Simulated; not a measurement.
Reaction: PH3 (phosphane, SMILES P) + H+ → PH4+ (SMILES [PH4+])
Each species at its own B3LYP-D3(BJ)/def2-TZVP minimum.

Total energies in hartree. UHF or UKS for unpaired electrons; spin-orbit terms are left out. Cores are frozen in correlated methods. No relativity.

```tsv
species	HF/cc-pV(T+d)Z	CCSD(T)/cc-pV(T+d)Z	HF/cc-pV(Q+d)Z	CCSD(T)/cc-pV(Q+d)Z	CCSDT(Q)/cc-pV(Q+d)Z
1: PH3 (phosphane, SMILES P)	-342.48995	-342.69519	-342.49365	-342.70959	-342.71074
2: PH4+ (SMILES [PH4+])	-342.80994	-343.00399	-342.81420	-343.01816	-343.01907
```

Problem. Work out the proton affinity (0 K, harmonic B3LYP-D3(BJ) zero-point energies), positive where energy is released in kcal/mol: take Hartree-Fock from cc-pV(Q+d)Z, extrapolate the CCSD(T) correlation energy as X^-3 (X = 3, 4), and add CCSDT(Q) - CCSD(T) in cc-pV(Q+d)Z. The further terms named in the bracket sum to -0.01121 hartree. 1 hartree = 627.51 kcal/mol.

Solution. 
Species 1: correlation (64·(-0.21594) - 27·(-0.20524))/37 = -0.22375; step -0.00115; E1 = -342.49365 + (-0.22375) + (-0.00115) = -342.71855
H+ has no electrons: E = 0
Species 2: correlation (64·(-0.20396) - 27·(-0.19405))/37 = -0.21119; step -0.00091; E2 = -342.81420 + (-0.21119) + (-0.00091) = -343.02630
+1·E1 -1·E2 -0.01121 = 0.29654 hartree = 186.1 kcal/mol.
